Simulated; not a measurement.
Input file:

```yaml
crystal:
  periodic: [false, false, false]
  atoms:
    - {symbol: Al, position_ang: [0.000000, -0.062091, 1.497325]}
    - {symbol: Mg, position_ang: [0.000000, 0.000550, -1.692804]}
    - {symbol: H, position_ang: [0.000000, 1.648844, 0.737603]}
basis:
  gaussian: {orbitals: cc-pVDZ, point_charges: [{charge: -0.50, position_ang: [3.064, -0.339, -0.592]}]}
magnetization: {spin_polarized: true, initial_magnetization: 0}
correlation: {method: ccsdt, electrons: outside_noble_gas}
output: {forces: true}
```

```sh
$ dft run in.yaml --threads 1 --pin off --events-out ev --progress --plain --max-ram 2393MiB
```

Output:

```
767 factors; integrals over basis functions are off by at most 2.6e-7 eV
mean field evaluation 1: about -12028.8343 eV, gradient 4.8e0 eV
mean field evaluation 2: about -12028.8456 eV, gradient 4.8e0 eV
mean field evaluation 4: about -12029.2134 eV, gradient 3.4e-1 eV
mean field evaluation 8: about -12029.2169 eV, gradient 1.6e-3 eV
mean field evaluation 16: about -12029.2507 eV, gradient 3.2e-1 eV
mean field evaluation 32: about -12029.2167 eV, gradient 6.5e-2 eV
mean field evaluation 64: about -12029.2196 eV, gradient 9.9e-1 eV
mean field evaluation 96: about -12025.4404 eV, gradient 3.3e0 eV
mean field evaluation 128: about -12027.0194 eV, gradient 2.9e-1 eV
mean field evaluation 160: about -12027.0264 eV, gradient 4.0e-2 eV
mean field evaluation 192: about -12026.8670 eV, gradient 1.0e0 eV
mean field -12029.27100672 eV, -442.0675557641 hartree, gradient 5.4e-6 eV, S^2 0.379716; 8 other end points of the search recorded, 0 dependent functions left out
determinant -12029.27100672 eV, -442.0675557641 hartree, with singles and doubles -12032.23037731 eV, -442.1763106274 hartree
determinant -12029.21687916 eV, -442.0655666131 hartree, with singles and doubles -12032.24797047 eV, -442.1769571643 hartree
determinant -12029.27100672 eV, -442.0675557641 hartree, with singles and doubles -12032.23219190 eV, -442.1763773126 hartree
determinant -12029.21687916 eV, -442.0655666131 hartree, with singles and doubles -12032.24726479 eV, -442.1769312309 hartree
10 core orbitals not correlated: weight in the atoms' cores, before any rotation towards them, 1.000 or more for the frozen orbitals, at most 0.000 for the correlated occupied ones
reference -12029.21687916 eV, -442.0655666131 hartree; 3, 3 occupied and 28, 28 virtual orbitals, 767 factors
second order -2.18757694 eV of doubles, -0.00000000 eV of singles
cycle   1  -2.72402522 eV  change   -5.4e-1 eV  update   9.5e-2
cycle   2  -3.08193215 eV  change   -3.6e-1 eV  update   4.7e-2
cycle   3  -3.12910980 eV  change   -4.7e-2 eV  update   1.6e-2
cycle   4  -3.13765686 eV  change   -8.5e-3 eV  update   7.2e-3
cycle   5  -3.13920467 eV  change   -1.5e-3 eV  update   3.1e-3
cycle   6  -3.13766360 eV  change    1.5e-3 eV  update   1.6e-3
cycle   7  -3.13803090 eV  change   -3.7e-4 eV  update   7.4e-4
cycle   8  -3.13839244 eV  change   -3.6e-4 eV  update   3.0e-4
cycle   9  -3.13827024 eV  change    1.2e-4 eV  update   1.3e-4
cycle  10  -3.13817156 eV  change    9.9e-5 eV  update   6.7e-5
cycle  11  -3.13818927 eV  change   -1.8e-5 eV  update   3.6e-5
cycle  12  -3.13819645 eV  change   -7.2e-6 eV  update   1.7e-5
cycle  13  -3.13821292 eV  change   -1.6e-5 eV  update   7.9e-6
cycle  14  -3.13820864 eV  change    4.3e-6 eV  update   3.4e-6
cycle  15  -3.13820571 eV  change    2.9e-6 eV  update   1.5e-6
cycle  16  -3.13820538 eV  change    3.4e-7 eV  update   6.8e-7
the calculation of the forces begins
mean field evaluation 224: about -12029.2169 eV, gradient 2.7e-6 eV
Total energy: -12032.35508454 eV, -442.1808935335 hartree
Atom 0 at     0.000000    -0.062091     1.497325 Å, force     0.049610     1.027723    -0.675699 eV/Å
Atom 1 at     0.000000     0.000550    -1.692804 Å, force     0.194065    -0.029186     0.248903 eV/Å
Atom 2 at     0.000000     1.648844     0.737603 Å, force     0.017421    -1.035828     0.455130 eV/Å
Dipole moment:     0.436493    -0.077684    -0.194949 e Å
```

Forces (eV/Å):
```
Al   0.050  1.028 -0.676
Mg   0.194 -0.029  0.249
H    0.017 -1.036  0.455
```

Ran on 1 thread of Arm Neoverse V1, shared host: 19 s wall, 0.26 GiB peak host memory.
